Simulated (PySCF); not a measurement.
Protonation sites of methyl propionate

Molecule: methyl propionate, `CCC(=O)OC` (C4H8O2). Coordinates in Å; atoms count from 1 in this order:
```
C    -2.2394    0.2212   -0.5883
C    -1.0778   -0.5188    0.0428
C     0.2495    0.1474   -0.2074
O     0.4188    1.1573   -0.8386
O     1.2509   -0.5312    0.3685
C     2.5462    0.0109    0.1875
H    -2.1120    0.2994   -1.6775
H    -2.3129    1.2462   -0.1977
H    -3.1886   -0.2954   -0.3866
H    -0.9984   -1.5545   -0.3281
H    -1.1945   -0.6159    1.1352
H     3.2383   -0.6599    0.7097
H     2.6110    1.0256    0.6080
H     2.8040    0.0660   -0.8808
```

Energies: ωB97X-D3(BJ)/def2-TZVP (PySCF, density fitting, integration grid level 2) on PBE0-D3(BJ)/def2-SVP structures. Zero-point and thermal terms (298.15 K, 1 bar) come from unscaled PBE0-D3(BJ)/def2-SVP harmonic frequencies, with soft modes damped to free rotors in the entropy.

```
                    site        product  PA / kcal/mol  GB / kcal/mol
O4 (carboxyl C=O oxygen)  CCC(=[OH+])OC          197.0          189.9
```

PA is −ΔH and GB is −ΔG of B + H⁺ → BH⁺ in the gas phase. Sites whose products fell apart, merged with another or lost in a GFN2-xTB screen aren't listed.

In diethyl ether the product from O4 is solvated 42.5 kcal/mol more strongly than the parent (electrostatics only).

In 1,4-dioxane the product from O4 is solvated 30.4 kcal/mol more strongly than the parent (electrostatics only).

Measured values (NIST Chemistry WebBook, evaluated or the median of agreeing entries): proton affinity (−ΔH) 830 kJ/mol (computed 824, difference -6); gas-phase basicity (−ΔG) 799 kJ/mol (computed 795, difference -5).

Caveats: O5 is not listed: the run failed or kept an imaginary mode, or the ion rearranged or equalled another; a site not listed may be the best one.

Differences come from unrounded values, so a last digit can differ from that of the printed terms.

Timing: the PySCF run behind this (14 atoms in its input) took 12 min of wall time on one thread of Arm Neoverse V1, with a peak memory of 1.3 GiB. The host was shared, so the time is rough.
